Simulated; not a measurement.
One arrangement of a pair

The pair of HCN (SMILES C#N, atoms 1–3) and SO₂ (SMILES O=S=O, atoms 4–6), both closed shells, in one local arrangement (a lower one may exist), relaxed at PBE0-D4/def2-TZVP:

```xyz
6
angstrom
C 0.0431 -0.2456 -1.9879
N 0.0147 -0.6200 -3.0707
H 0.0698 0.1049 -0.9741
O 0.1653 0.9926 1.0174
S 0.0079 0.5696 2.3799
O -0.3008 -0.8017 2.6353
```

Computed with an electronic-structure code (basis: def2-TZVPPD, with def2-QZVPPD for the basis limit); correlated methods freeze the cores. B3LYP uses VWN-RPA correlation. Extrapolation: Hartree–Fock as exp(−7.88 √X), correlation as X^−2.97. Interaction energies count from these two fragments, frozen as in the pair, with the counterpoise correction; negative means bound.

(1) What is the interaction energy by CCSD(T) at an estimated basis limit (MP2 extrapolated from triple and quadruple zeta, plus CCSD(T) − MP2 in triple zeta)? (An estimate is asked for; the value comes from the calculation.)

(2) Which atoms make the shortest contact between the fragments?

T1 diagnostic: at most 0.022. The restricted Hartree–Fock reference is unstable towards an unrestricted one at one or more of these structures.

Answers

(1) By the calculation: -2.79 kcal/mol. Hartree–Fock alone gives -2.37 kcal/mol at the basis limit. It counts from the two fragments frozen as in the pair.

The same quantity by other methods in triple zeta, and each one's difference from that estimate:
| method | E_int (kcal/mol) | difference |
| --- | --- | --- |
| PBE-D4 | -2.81 | -0.02 |
| revPBE-D4 | -2.38 | 0.41 |
| BLYP-D4 | -2.64 | 0.15 |
| r2SCAN-D4 | -2.50 | 0.29 |
| B97M-V | -2.76 | 0.03 |
| PBE0-D4 | -2.97 | -0.18 |
| B3LYP-D4 | -2.97 | -0.18 |
| HSE06-D4 | -2.97 | -0.18 |
| wB97X-V | -2.80 | -0.01 |
| wB97M-V | -2.81 | -0.02 |
| B2PLYP | -2.40 | 0.39 |
| HF | -2.35 | 0.44 |
| MP2 | -2.49 | 0.30 |
| CCSD | -2.55 | 0.23 |
| CCSD(T) | -2.61 | 0.17 |
Differences are method less estimate.

(2) H3 and O4, 2.18 Å apart.

Basis-set superposition shift (counterpoise-corrected less uncorrected): CCSD(T) 0.48; MP2 0.47; HF 0.05; PBE0-D4 0.07; wB97M-V 0.06 kcal/mol.

For scale, one of the runs: CCSD(T)/def2-TZVPPD, 222 basis functions, launched by `dft run in.yaml --threads 4 --pin off --events-out ev --progress --plain --max-ram 9574MiB`. The run took 25 s on 4 CPU threads of an AMD EPYC 9R45 (shared host), with 3.6 GiB of host memory at its peak.
